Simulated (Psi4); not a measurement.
# [H2S3]+: levels of theory compared

Aim: a comparison of 3 runs (U-wB97X-V/6-311+G**, UDSD-PBEP86/6-311+G**, UMP3/6-311+G**) of [H2S3]+. 

The calculation is run with Psi4 1.11.

1 further run of the same task is left out (set aside as unsound or not needed).

### Step 1. The molecule

[H2S3]+ has 5 atoms, charge +1, and is taken as a doublet. The shape is that of a GFN2-xTB optimisation. That shape belongs to the parent species and isn't relaxed for this state.

Bond lengths: S1–S2 2.051 Å, S2–S3 2.051 Å, S1–H4 1.338 Å, S3–H5 1.339 Å. Angles: S1–S2–S3 108.2°, S2–S1–H4 98.2°, S2–S3–H5 98.2°.

### Step 2. A single-point energy at U-wB97X-V/6-311+G(d,p) (run 1)

File h2s3.xyz:

```xyz
5
H2S3
S      0.623850     0.138460     1.545950
S      0.177730     0.953140    -0.282180
S     -0.690650    -0.503070    -1.435750
H      1.854960    -0.303010     1.262950
H     -1.965890    -0.285520    -1.090980
```

File job.py:

```python
import psi4

psi4.set_memory('1600 MB')
psi4.set_num_threads(1)
psi4.core.set_output_file('run.log', False)

with open('h2s3.xyz') as f:
    atoms = ''.join(f.readlines()[2:])
m = psi4.geometry('1 2\n' + atoms + 'symmetry c1\nno_reorient\nno_com')

options = {'basis': '6-311+G**', 'reference': 'uks', 'puream': True, 'e_convergence': 1e-09, 'd_convergence': 1e-08, 'scf_type': 'pk', 'dft_radial_points': 99, 'dft_spherical_points': 590, 'maxiter': 200}
psi4.set_options(options)

energy_value = psi4.energy('WB97X-V')
print(f'WB97X-V energy: {energy_value:.10f} Eh')
```

Run with:

```console
$ python job.py
```

run.log:

```text
[...]
  Running in c1 symmetry.
[...]
  Nuclear repulsion =  196.741845558315958
[...]
  Multiplicity = 2
[...]
  Nalpha       = 25
  Nbeta        = 24
[...]
    Number of basis functions: 102
[...]
   @UKS iter   1: -1195.15596089571659    2.30218e-01   5.22583e-03 ADIIS/DIIS
[...]
   @UKS iter  26: -1195.24418454272131   -1.88720e-11   6.64780e-09 DIIS
[...]
   @S^2 Observed:                7.569561229E-01
[...]
    Orbital Energies [Eh]
    ---------------------
    Alpha Occupied:
       1A    -89.204424     2A    -89.132210     3A    -89.130732
       4A     -8.382700     5A     -8.315835     6A     -8.314414
       7A     -6.339546     8A     -6.336084     9A     -6.332740
      10A     -6.274115    11A     -6.272829    12A     -6.268925
      13A     -6.267501    14A     -6.261719    15A     -6.260112
      16A     -1.240727    17A     -1.126746    18A     -1.010787
      19A     -0.823739    20A     -0.764024    21A     -0.745790
      22A     -0.716374    23A     -0.640308    24A     -0.602773
      25A     -0.598255
    Alpha Virtual:
[...]
  @UKS Final Energy: -1195.24418454272131
   => Energetics <=
    Nuclear Repulsion Energy =            196.7418455583159584
    One-Electron Energy =               -2030.2813492180271169
    Two-Electron Energy =                 696.4884175957525940
    DFT Exchange-Correlation Energy =     -58.3958728047665900
    Empirical Dispersion Energy =           0.0000000000000000
    VV10 Nonlocal Energy =                  0.2027743260037618
    Total Energy =                      -1195.2441845427213138
[...]
 Multipole Moments:
 ------------------------------------------------------------------------------------
     Multipole            Electronic (a.u.)      Nuclear  (a.u.)        Total (a.u.)
 ------------------------------------------------------------------------------------
 L = 1.  Multiply by 2.5417464519 to convert [e a0] to [Debye]
 Dipole X            :         -3.0936734            3.1444098            0.0507363
 Dipole Y            :        -16.3844017           16.6824077            0.2980060
 Dipole Z            :          4.7706979           -4.8749454           -0.1042474
 Magnitude           :                                                    0.3197644
[...]
```

On the terminal:

```text
WB97X-V energy: -1195.2441845427 Eh
```

It took 3.3 min on 1 thread of Intel Xeon Platinum 8259CL at 2.50GHz (Skylake/Cascade Lake), shared host; peak memory 0.82 GiB.

### Step 3. A single-point energy at UDSD-PBEP86/6-311+G(d,p) (density fitting for correlation) (run 2)

h2s3.xyz is that of step 2.

File calc.py:

```python
import psi4

psi4.set_memory(1600000000)
psi4.set_num_threads(1)
psi4.set_output_file('output.dat', False)

with open('h2s3.xyz') as f:
    atoms = ''.join(f.readlines()[2:])
m = psi4.geometry('1 2\n' + atoms + 'symmetry c1\nno_reorient\nno_com')

psi4.set_options({
    'basis': '6-311+G**',
    'reference': 'uks',
    'puream': True,
    'e_convergence': 1e-09,
    'd_convergence': 1e-08,
    'scf_type': 'pk',
    'dft_radial_points': 99,
    'dft_spherical_points': 590,
    'num_frozen_docc': 15,
    'maxiter': 200,
})

e = psi4.energy('dsd-pbep86', molecule=m)
print(f'dsd-pbep86 energy: {e:.10f} Eh')
```

Run with:

```console
$ python calc.py
```

output.dat:

```text
[...]
  Running in c1 symmetry.
[...]
  Nuclear repulsion =  196.741845558315958
[...]
  Multiplicity = 2
[...]
  Nalpha       = 25
  Nbeta        = 24
[...]
    Number of basis functions: 102
[...]
   @UKS iter   1: -1194.17118698380773    2.26041e-01   4.35089e-03 DIIS/ADIIS
[...]
   @UKS iter  20: -1194.25157571189789   -4.97948e-11   8.89821e-09 DIIS
[...]
   @S^2 Observed:                7.598601161E-01
[...]
    Orbital Energies [Eh]
    ---------------------
    Alpha Occupied:
       1A    -91.253724     2A    -91.136830     3A    -91.136820
       4A     -8.983292     5A     -8.872674     6A     -8.872635
       7A     -6.769530     8A     -6.755686     9A     -6.752468
      10A     -6.649473    11A     -6.649433    12A     -6.646733
      13A     -6.646703    14A     -6.642061    15A     -6.642049
      16A     -1.300693    17A     -1.150482    18A     -1.036919
      19A     -0.826314    20A     -0.762277    21A     -0.751274
      22A     -0.699351    23A     -0.648961    24A     -0.579560
      25A     -0.564710
    Alpha Virtual:
[...]
  @UKS Final Energy: -1194.25157571189789
   => Energetics <=
    Nuclear Repulsion Energy =            196.7418455583159584
    One-Electron Energy =               -2029.8535185382770578
    Two-Electron Energy =                 660.8361447864397178
    DFT Exchange-Correlation Energy =     -21.9760475183766566
    Empirical Dispersion Energy =           0.0000000000000000
    VV10 Nonlocal Energy =                  0.0000000000000000
    Total Energy =                      -1194.2515757118978854
[...]
 Multipole Moments:
 ------------------------------------------------------------------------------------
     Multipole            Electronic (a.u.)      Nuclear  (a.u.)        Total (a.u.)
 ------------------------------------------------------------------------------------
 L = 1.  Multiply by 2.5417464519 to convert [e a0] to [Debye]
 Dipole X            :         -3.0564034            3.1444098            0.0880063
 Dipole Y            :        -16.2121088           16.6824077            0.4702990
 Dipole Z            :          4.7351305           -4.8749454           -0.1398149
 Magnitude           :                                                    0.4984721
[...]
```

Standard output:

```text
dsd-pbep86 energy: -1194.4532716697 Eh
```

Run time: 30 s. Hardware: 1 thread of Intel Xeon Platinum 8259CL at 2.50GHz (Skylake/Cascade Lake), shared host; peak memory 0.71 GiB.

### Step 4. A single-point energy at UMP3/6-311+G(d,p) (run 3)

File h2s3.json:

```json
{
 "schema_name": "qcschema_input",
 "schema_version": 1,
 "molecule": {
  "schema_name": "qcschema_molecule",
  "schema_version": 2,
  "symbols": ["S", "S", "S", "H", "H"],
  "geometry": [1.17890564, 0.26165148, 2.9214221, 0.33586102, 1.80117356, -0.53324292, -1.30513935, -0.95066452, -2.71317428, 3.50536637, -0.57260591, 2.38662961, -3.71499369, -0.5395546, -2.06165341],
  "molecular_charge": 1,
  "molecular_multiplicity": 2,
  "fix_symmetry": "c1",
  "fix_com": true,
  "fix_orientation": true
 },
 "driver": "energy",
 "model": {
  "method": "mp3",
  "basis": "6-311+G**"
 },
 "keywords": {
  "reference": "uhf",
  "puream": true,
  "e_convergence": 1e-09,
  "d_convergence": 1e-08,
  "scf_type": "pk",
  "num_frozen_docc": 15,
  "maxiter": 200,
  "mp_type": "conv"
 }
}
```

Run with:

```console
$ psi4 --qcschema h2s3.json -n 1 --memory 1600MB
```

stdout:

```text
[...]
  Running in c1 symmetry.
[...]
  Nuclear repulsion =  196.741845758846210
[...]
  Multiplicity = 2
[...]
  Nalpha       = 25
  Nbeta        = 24
[...]
    Number of basis functions: 102
[...]
   @UHF iter   1: -1193.32040949101338    1.83559e-01   4.19981e-03 DIIS/ADIIS
[...]
   @UHF iter  21: -1193.43257720621386   -1.72804e-11   6.05888e-09 DIIS
[...]
   @S^2 Observed:                7.642735446E-01
[...]
    Orbital Energies [Eh]
    ---------------------
    Alpha Occupied:
       1A    -92.342466     2A    -92.222252     3A    -92.222239
       4A     -9.339401     5A     -9.224481     6A     -9.224444
       7A     -7.035165     8A     -7.017150     9A     -7.014845
      10A     -6.905715    11A     -6.905675    12A     -6.904620
      13A     -6.904591    14A     -6.902261    15A     -6.902241
      16A     -1.389995    17A     -1.223742    18A     -1.105047
      19A     -0.874998    20A     -0.807028    21A     -0.796662
      22A     -0.739335    23A     -0.690610    24A     -0.614652
      25A     -0.599412
    Alpha Virtual:
[...]
  @UHF Final Energy: -1193.43257720621386
   => Energetics <=
    Nuclear Repulsion Energy =            196.7418457588462104
    One-Electron Energy =               -2029.5390854102302001
    Two-Electron Energy =                 639.3646624451699836
    Total Energy =                      -1193.4325772062138640
  UHF NO Occupations:
  HONO-2 :   23  A 1.9989546
  HONO-1 :   24  A 1.9956462
[...]
 Multipole Moments:
 ------------------------------------------------------------------------------------
     Multipole            Electronic (a.u.)      Nuclear  (a.u.)        Total (a.u.)
 ------------------------------------------------------------------------------------
 L = 1.  Multiply by 2.5417464519 to convert [e a0] to [Debye]
 Dipole X            :         -3.0504518            3.1444096            0.0939578
 Dipole Y            :        -16.1789638           16.6824078            0.5034440
 Dipole Z            :          4.7255126           -4.8749454           -0.1494328
 Magnitude           :                                                    0.5334923
[...]
	SCS-MP2 Total Energy (a.u.)        : -1193.80096217149935
	SOS-MP2 Total Energy (a.u.)        : -1193.79982585979201
[...]
	SOS-PI-MP2 Total Energy (a.u.)     : -1193.82807575622110
[...]
	MP2 Total Energy (a.u.)            : -1193.80323479491426
[...]
	SCS-MP3 Total Energy (a.u.)        : -1193.81126668835645
[...]
	MP3 Total Energy (a.u.)            : -1193.84445286234291
[...]
```

The result, in JSON:

```text
{
 "driver": "energy",
 "model": {
  "method": "mp3",
  "basis": "6-311+G**"
 },
 "success": true,
 "return_result": -1193.844452862343,
 "properties": {
  "calcinfo_nbasis": 102,
  "calcinfo_nmo": 102,
  "calcinfo_nalpha": 25,
  "calcinfo_nbeta": 24,
  "calcinfo_natom": 5,
  "nuclear_repulsion_energy": 196.7418457588462,
  "return_energy": -1193.844452862343,
  "scf_one_electron_energy": -2029.5390854102302,
  "scf_two_electron_energy": 639.36466244517,
  "scf_dipole_moment": [0.09395783555547865, 0.5034439798111023, -0.14943283288965503],
  "scf_total_energy": -1193.4325772062139,
  "scf_iterations": 21,
  "mp2_same_spin_correlation_energy": -0.08815862440952846,
  "mp2_opposite_spin_correlation_energy": -0.28249896429082394,
  "mp2_singles_energy": 0.0,
  "mp2_doubles_energy": -0.37065758870035237,
  "mp2_correlation_energy": -0.37065758870039645,
  "mp2_total_energy": -1193.8032347949143
 }
}
```

Wall time 26 s (1 thread of Intel Xeon Platinum 8259CL at 2.50GHz (Skylake/Cascade Lake), shared host); peak memory 0.89 GiB.

### Step 5. The series

```tsv
run	level	frozen core orbitals	fitting correlation	energy (Eh)	HOMO energy (eV)	LUMO energy (eV)	⟨S²⟩	wall time
1	U-wB97X-V/6-311+G**	0	–	-1195.244185	-15.95	-9.99	0.757	3.3 min
2	UDSD-PBEP86/6-311+G** (density fitting for correlation)	15	density fitting	-1194.453272	-15.37	-9.49	0.760	30 s
3	UMP3/6-311+G**	15	none	-1193.844453	-16.31	-7.65	0.764	26 s
```

### Step 6. Outcome

| quantity | value |
| --- | --- |
| run 3: total energy | -1193.84445 Eh |
| run 3: HOMO energy (Hartree–Fock orbitals) (highest over α and β) | -16.31 eV |
| run 3: LUMO energy (Hartree–Fock orbitals) (lowest over α and β) | -7.65 eV |
| run 3: correlation energy (15 core orbitals frozen) | -411.9 mEh |
| run 3: ⟨S²⟩ of the reference determinant | 0.764 |

In words: Totals of different functionals can't be ranked against each other. All runs together took 4.2 min, the longest 3.3 min.
